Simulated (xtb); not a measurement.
# C2H2FNOS (SMILES FC1(S)N=CO1): GFN2-xTB (GBSA acetone, surface grid tight)

Wanted: ionisation and attachment energies of C2H2FNOS. 

The calculation is run with xtb 6.7.1.

8 further runs of the same task are left out: 2 that didn't finish, 6 set aside as unsound or not needed.

## (1) The molecule

C2H2FNOS has 8 atoms, charge 0, and is taken as a singlet. As SMILES, `FC1(S)N=CO1`. All atoms were displaced at random from a relaxed shape.

Bond lengths: F1–C2 1.348 Å, C2–S3 1.671 Å, C2–N4 1.470 Å, N4–C5 1.385 Å, C2–O6 1.679 Å, C5–O6 1.355 Å, S3–H7 1.200 Å, C5–H8 1.083 Å. Some angles: F1–C2–S3 125.2°, F1–C2–N4 105.9°, F1–C2–O6 98.4°, S3–C2–N4 124.1°, S3–C2–O6 109.5°, N4–C2–O6 80.6°, C2–N4–C5 92.8°, N4–C5–O6 96.5°, C2–O6–C5 85.2°, C2–S3–H7 87.6°.

## (2) Charged excitations at GFN2-xTB (GBSA acetone, surface grid tight)

Contents of input.inp:

```
$chrg 0
$spin 0
$gbsa
   gbsagrid=tight
$end
```

Contents of struc.sdf:

```

     RDKit          3D

  8  8  0  0  0  0  0  0  0  0999 V2000
    0.1313   -0.8956    1.5904 F   0  0  0  0  0  0  0  0  0  0  0  0
    0.4230   -0.2294    0.4559 C   0  0  1  0  0  0  0  0  0  0  0  0
    1.8906    0.4906    0.1117 S   0  0  0  0  0  0  0  0  0  0  0  0
   -0.5022   -0.7449   -0.5637 N   0  0  0  0  0  0  0  0  0  0  0  0
   -1.1938    0.4527   -0.6376 C   0  0  0  0  0  0  0  0  0  0  0  0
   -0.7703    0.9486    0.5496 O   0  0  0  0  0  0  0  0  0  0  0  0
    2.2680   -0.5805   -0.2751 H   0  0  0  0  0  0  0  0  0  0  0  0
   -2.0599    0.5103   -1.2846 H   0  0  0  0  0  0  0  0  0  0  0  0
  2  1  1  1
  3  2  1  0
  4  2  1  0
  5  4  2  0
  6  5  1  0
  6  2  1  0
  7  3  1  0
  8  5  1  0
M  END
$$$$
```

Command:

```console
$ xtb struc.sdf --gbsa acetone --acc 0.3 -I input.inp --gfn 2 --vomega | tee xtb.out
```

Log:

```text
* xtb version 6.7.1
   ID    Z sym.   atoms
    1    9 F      1
    2    6 C      2, 5
    3   16 S      3
    4    7 N      4
    5    8 O      6
    6    1 H      7, 8

           -------------------------------------------------
          |                Calculation Setup                |
           -------------------------------------------------

          program call               : xtb struc.sdf --gbsa acetone --acc 0.3 -I input.inp --gfn 2 --vomega
          coordinate file            : struc.sdf
          omp threads                :                     1

           -------------------------------------------------
          |                 G F N 2 - x T B                 |
           -------------------------------------------------

      * Hamiltonian:
        H0-scaling (s, p, d)           1.850000    2.230000    2.230000
        zeta-weighting                 0.500000
      * Dispersion:
        s8                             2.700000
        a1                             0.520000
        a2                             5.000000
        s9                             5.000000
      * Repulsion:
        kExp                           1.500000    1.000000
        rExp                           1.000000
      * Coulomb:
        alpha                          2.000000
        third order                    shell-resolved
        anisotropic                    true
        a3                             3.000000
        a5                             4.000000
        cn-shift                       1.200000
        cn-exp                         4.000000
        max-rad                        5.000000

      * Solvation model:               GBSA
        Solvent                        acetone
        Parameter file                 internal GFN2-xTB/GBSA
        Dielectric constant                2.0700E+01
        Reference state                gsolv [1 M gas/solution]
        Free energy shift                  4.0156E-03 Eh       2.5198E+00 kcal/mol
        Temperature                        2.9815E+02 K
        Density                            7.9000E-01 kg/L
        Solvent mass                       5.8080E+01 g/mol
        Interaction kernel             Still
        Born radius scaling (c1)           1.6568E+00
        Born radii integrator          GBOBC
        Born offset                        0.0000E+00 a0       0.0000E+00 AA
        H-bond correction              true
        Ion screening                  false
        Surface tension                    1.0000E-05 Eh       1.5569E+01 dyn/cm
        Grid points                               974 per atom

          ...................................................
          :                      SETUP                      :
          :.................................................:
          :  # basis functions                  32          :
          :  # atomic orbitals                  31          :
          :  # shells                           15          :
          :  # electrons                        34          :
          :  max. iterations                   250          :
          :  Hamiltonian                  GFN2-xTB          :
          :  restarted?                      false          :
          :  GBSA solvation                   true          :
          :  PC potential                    false          :
          :  electronic temp.          300.0000000     K    :
          :  accuracy                    0.3000000          :
          :  -> integral cutoff          0.3022879E+02      :
          :  -> integral neglect         0.3000000E-08      :
          :  -> SCF convergence          0.3000000E-06 Eh   :
          :  -> wf. convergence          0.3000000E-04 e    :
          :  Broyden damping             0.4000000          :
          :  net charge                          0          :
          :  unpaired electrons                  0          :
          ...................................................

 iter      E             dE          RMSdq      gap      omega  full diag
   1    -20.2326364 -0.202326E+02  0.611E+00    3.33       0.0  T
   2    -20.2536611 -0.210247E-01  0.324E+00    3.06       1.0  T
   3    -20.2508479  0.281317E-02  0.146E+00    3.00       1.0  T
   4    -20.2589257 -0.807777E-02  0.375E-01    2.93       1.0  T
   5    -20.2588848  0.409516E-04  0.149E-01    2.90       1.0  T
   6    -20.2589209 -0.361789E-04  0.759E-02    2.92       1.0  T
   7    -20.2589469 -0.259237E-04  0.312E-02    2.91       1.1  T
   8    -20.2589474 -0.487545E-06  0.569E-03    2.91       6.2  T
   9    -20.2589474 -0.155244E-07  0.186E-03    2.91      19.0  T
  10    -20.2589474 -0.775575E-08  0.610E-04    2.91      58.0  T
  11    -20.2589474 -0.100519E-08  0.195E-04    2.91     180.9  T
  12    -20.2589474 -0.451017E-10  0.104E-04    2.91     339.1  T

   *** convergence criteria satisfied after 12 iterations ***

         #    Occupation            Energy/Eh            Energy/eV
      -------------------------------------------------------------
         1        2.0000           -0.8792394             -23.9253
       ...           ...                  ...                  ...
        11        2.0000           -0.5516498             -15.0112
        12        2.0000           -0.5450432             -14.8314
        13        2.0000           -0.5297376             -14.4149
        14        2.0000           -0.5071228             -13.7995
        15        2.0000           -0.4612434             -12.5511
        16        2.0000           -0.4385964             -11.9348
        17        2.0000           -0.4214845             -11.4692 (HOMO)
        18                         -0.3144863              -8.5576 (LUMO)
        19                         -0.2645450              -7.1986
        20                         -0.2467093              -6.7133
        21                         -0.1358327              -3.6962
        22                         -0.0993683              -2.7039
       ...                                ...                  ...
        31                          0.8443394              22.9756
      -------------------------------------------------------------
                  HL-Gap            0.1069982 Eh            2.9116 eV
             Fermi-level           -0.3679854 Eh          -10.0134 eV

 SCC (total)                   0 d,  0 h,  0 min,  0.005 sec
 SCC setup                      ...        0 min,  0.000 sec (  7.228%)
 Dispersion                     ...        0 min,  0.000 sec (  0.654%)
 classical contributions        ...        0 min,  0.000 sec (  0.133%)
 integral evaluation            ...        0 min,  0.001 sec ( 14.061%)
 iterations                     ...        0 min,  0.002 sec ( 50.864%)
 molecular gradient             ...        0 min,  0.001 sec ( 25.761%)
 printout                       ...        0 min,  0.000 sec (  1.049%)

         :::::::::::::::::::::::::::::::::::::::::::::::::::::
         ::                     SUMMARY                     ::
         :::::::::::::::::::::::::::::::::::::::::::::::::::::
         :: total energy             -20.143510223967 Eh    ::
         :: w/o Gsasa/hb/shift       -20.135399987921 Eh    ::
         :: gradient norm              0.253401785826 Eh/a0 ::
         :: HOMO-LUMO gap              2.911568923679 eV    ::
         ::.................................................::
         :: SCC energy               -20.258945994259 Eh    ::
         :: -> isotropic ES            0.059337847191 Eh    ::
         :: -> anisotropic ES         -0.001634027162 Eh    ::
         :: -> anisotropic XC          0.004540575204 Eh    ::
         :: -> dispersion             -0.005185676583 Eh    ::
         :: -> Gsolv                  -0.011791377271 Eh    ::
         ::    -> Gelec               -0.003681141226 Eh    ::
         ::    -> Gsasa               -0.009235211983 Eh    ::
         ::    -> Ghb                 -0.002890575067 Eh    ::
         ::    -> Gshift               0.004015551005 Eh    ::
         :: repulsion energy           0.115435770292 Eh    ::
         :: add. restraining           0.000000000000 Eh    ::
         :: total charge              -0.000000000000 e     ::
         :::::::::::::::::::::::::::::::::::::::::::::::::::::

           -------------------------------------------------
          |        vertical delta SCC IP calculation        |
           -------------------------------------------------

 iter      E             dE          RMSdq      gap      omega  full diag
   1    -19.7296529 -0.197297E+02  0.284E+00    2.91       0.0  T
   2    -19.7140670  0.155859E-01  0.637E+00    2.16       1.0  T
   3    -19.7330627 -0.189957E-01  0.553E+00    2.54       1.0  T
   4    -19.7646269 -0.315642E-01  0.209E+00    3.35       1.0  T
   5    -19.7445268  0.201001E-01  0.388E+00    3.16       1.0  T
   6    -19.7546634 -0.101366E-01  0.339E+00    3.25       1.0  T
   7    -19.7465126  0.815072E-02  0.388E+00    2.97       1.0  T
   8    -19.7638475 -0.173349E-01  0.278E+00    3.15       1.0  T
   9    -19.7661494 -0.230189E-02  0.262E+00    3.17       1.0  T
  10    -19.7728641 -0.671467E-02  0.206E+00    3.21       1.0  T
  11    -19.7647691  0.809496E-02  0.272E+00    3.30       1.0  T
  12    -19.7688239 -0.405476E-02  0.241E+00    3.29       1.0  T
  13    -19.7844827 -0.156588E-01  0.437E-01    3.25       1.0  T
  14    -19.7840414  0.441249E-03  0.572E-01    3.27       1.0  T
  15    -19.7849398 -0.898412E-03  0.119E-01    3.27       1.0  T
  16    -19.7848490  0.908382E-04  0.214E-01    3.27       1.0  T
  17    -19.7849766 -0.127605E-03  0.420E-02    3.27       1.0  T
  18    -19.7849811 -0.445579E-05  0.161E-02    3.27       2.2  T
  19    -19.7849814 -0.356835E-06  0.116E-02    3.27       3.0  T
  20    -19.7849818 -0.380202E-06  0.230E-03    3.27      15.4  T
  21    -19.7849818 -0.115292E-07  0.111E-03    3.27      31.8  T
  22    -19.7849818 -0.335450E-08  0.158E-04    3.27     224.0  T
  23    -19.7849818  0.898595E-09  0.581E-04    3.27      60.9  T
  24    -19.7849818 -0.959808E-09  0.607E-05    3.27     582.4  T
     SCC iter.                  ...        0 min,  0.004 sec
     gradient                   ...        0 min,  0.001 sec
------------------------------------------------------------------------
empirical IP shift (eV):    4.8455
delta SCC IP (eV):    8.0518
------------------------------------------------------------------------
           -------------------------------------------------
          |        vertical delta SCC EA calculation        |
           -------------------------------------------------

 iter      E             dE          RMSdq      gap      omega  full diag
   1    -20.4225919 -0.204226E+02  0.496E+00    1.44       0.0  T
   2    -20.4491997 -0.266078E-01  0.426E+00    0.46       1.0  T
   3    -20.4921696 -0.429698E-01  0.270E+00    0.88       1.0  T
   4    -20.4815651  0.106044E-01  0.248E+00    0.53       1.0  T
   5    -20.5117409 -0.301757E-01  0.888E-01    0.63       1.0  T
   6    -20.5137447 -0.200379E-02  0.435E-01    0.60       1.0  T
   7    -20.5140331 -0.288462E-03  0.168E-01    0.57       1.0  T
   8    -20.5140114  0.217424E-04  0.130E-01    0.57       1.0  T
   9    -20.5140648 -0.534131E-04  0.420E-02    0.57       1.0  T
  10    -20.5140709 -0.607975E-05  0.200E-02    0.58       1.8  T
  11    -20.5140721 -0.121794E-05  0.804E-03    0.58       4.4  T
  12    -20.5140723 -0.189755E-06  0.186E-03    0.58      19.0  T
  13    -20.5140723 -0.227925E-08  0.436E-04    0.58      81.1  T
  14    -20.5140723 -0.280345E-09  0.329E-04    0.58     107.4  T
  15    -20.5140723 -0.446342E-09  0.705E-05    0.58     501.7  T
  16    -20.5140723 -0.225668E-10  0.149E-05    0.58    2376.8  T
     SCC iter.                  ...        0 min,  0.003 sec
     gradient                   ...        0 min,  0.001 sec
------------------------------------------------------------------------
empirical EA shift (eV):    4.8455
delta SCC EA (eV):    2.0968
------------------------------------------------------------------------

------------------------------------------------------------------------
Calculation of global electrophilicity index (IP+EA)²/(8·(IP-EA))
Global electrophilicity index (eV):    2.1619
------------------------------------------------------------------------
           -------------------------------------------------
          |                Property Printout                |
           -------------------------------------------------

    * Orbital Energies and Occupations

         #    Occupation            Energy/Eh            Energy/eV
      -------------------------------------------------------------
         1        2.0000           -0.8176793             -22.2502
       ...           ...                  ...                  ...
         6        2.0000           -0.5511933             -14.9987
         7        2.0000           -0.5393363             -14.6761
         8        2.0000           -0.5327360             -14.4965
         9        2.0000           -0.4945017             -13.4561
        10        2.0000           -0.4892019             -13.3119
        11        2.0000           -0.4839191             -13.1681
        12        2.0000           -0.4601053             -12.5201
        13        2.0000           -0.4550727             -12.3832
        14        2.0000           -0.4250429             -11.5660
        15        2.0000           -0.3796159             -10.3299
        16        2.0000           -0.3551981              -9.6654
        17        2.0000           -0.3221026              -8.7649
        18        1.0000           -0.2065166              -5.6196 (HOMO)
        19        0.0000           -0.1853145              -5.0427 (LUMO)
        20                         -0.1720426              -4.6815
        21                         -0.0853840              -2.3234
        22                         -0.0339530              -0.9239
        23                         -0.0153063              -0.4165
        24                          0.0397667               1.0821
        25                          0.0969265               2.6375
        26                          0.1529214               4.1612
        27                          0.2034820               5.5370
        28                          0.2450938               6.6693
        29                          0.4493128              12.2264
       ...                                ...                  ...
        31                          0.8958772              24.3781
      -------------------------------------------------------------
                  HL-Gap            0.0212021 Eh            0.5769 eV
             Fermi-level           -0.2301126 Eh           -6.2617 eV

     #   Z          covCN         q      C6AA      α(0)
     1   9          0.797    -0.251    11.774     4.053
     2   6          3.722     0.402    14.944     5.521
     3  16          1.929    -0.478   162.507    21.456
     4   7          1.891    -0.541    35.737     8.862
     5   6          3.041     0.128    25.169     8.228
     6   8          1.620    -0.439    21.649     6.280
     7   1          0.926     0.232     0.950     1.524
     8   1          0.925    -0.051     4.116     3.173

 Mol. C6AA /au·bohr⁶  :       1479.917050
 Mol. C8AA /au·bohr⁸  :      43875.671302
 Mol. α(0) /au        :         59.097620

Wiberg/Mayer (AO) data.
largest (>0.10) Wiberg bond orders for each atom

 ---------------------------------------------------------------------------
     #   Z sym  total        # sym  WBO       # sym  WBO       # sym  WBO
 ---------------------------------------------------------------------------
     1   9      1.067 --     2      0.948
     2   6      3.821 --     4      1.035     3      0.951     1      0.948
                             6      0.798
     3  16      2.260 --     2      0.951     7      0.893     5      0.174
                             4      0.144
     4   7      2.710 --     5      1.395     2      1.035     3      0.144
     5   6      3.685 --     4      1.395     6      1.060     8      0.963
                             3      0.174
     6   8      2.071 --     5      1.060     2      0.798
     7   1      0.946 --     3      0.893
     8   1      0.997 --     5      0.963
 ---------------------------------------------------------------------------

Topologies differ in bond orders
Writing corrected topology to xtbtopo.sdf

molecular dipole:
                 x           y           z       tot (Debye)
 q only:        0.608      -0.413      -0.539
   full:       -0.067      -0.396      -0.369       1.386
molecular quadrupole (traceless):
                xx          xy          yy          xz          yz          zz
 q only:        0.026      -3.510      -0.076      -1.209      -0.716       0.050
  q+dip:       -1.993      -6.981       0.426      -0.264      -1.490       1.567
   full:       -1.895      -7.189       0.630      -0.643      -1.293       1.265

           -------------------------------------------------
          | TOTAL ENERGY              -20.398635152389 Eh   |
          | GRADIENT NORM               0.263314953432 Eh/α |
          | HOMO-LUMO GAP               0.576938313883 eV   |
           -------------------------------------------------

------------------------------------------------------------------------
------------------------------------------------------------------------
 total:
 * wall-time:     0 d,  0 h,  0 min,  0.022 sec
 *  cpu-time:     0 d,  0 h,  0 min,  0.022 sec
 * ratio c/w:     1.000 speedup
 SCF:
 * wall-time:     0 d,  0 h,  0 min,  0.016 sec
 *  cpu-time:     0 d,  0 h,  0 min,  0.016 sec
 * ratio c/w:     1.000 speedup
```

Standard error:

```text
normal termination of xtb
```

Wall time 0.034 s (1 thread of Arm Neoverse V1, shared host).

## (3) What came out

At GFN2-xTB (GBSA acetone, surface grid tight):

| quantity | value |
| --- | --- |
| total energy | -20.14351 Eh |
| dispersion energy | -13.61 kJ/mol |
| solvent term in the energy | -31.0 kJ/mol |
| vertical ionisation energy (program's own) | 8.05 eV |
| vertical electron affinity (program's own) | 2.10 eV |
